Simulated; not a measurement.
# Lattice constants (Å) in related cells

A. Si (diamond, Fd-3m)
B. CuCl (zinc blende, F-43m)

Computed with an electronic-structure code (plane waves, PAW), the program's default PAW set. Each column's cells are at rest at that level. No structure search was made; lower ones may exist. The d electrons get no Hubbard U. Distinct lengths of the conventional cell; for sheets those of the run's cell.

```json
[
 {"cell": "A", "PBE": "5.470", "r2SCAN (own geometry)": "5.444"},
 {"cell": "B", "PBE": "5.424", "r2SCAN (own geometry)": "5.358"}
]
```

With PBE the first length of A exceeds that of B by 0.046 Å. With r2SCAN (own geometry) the first length of A exceeds that of B by 0.086 Å.

The program is a first-principles code.
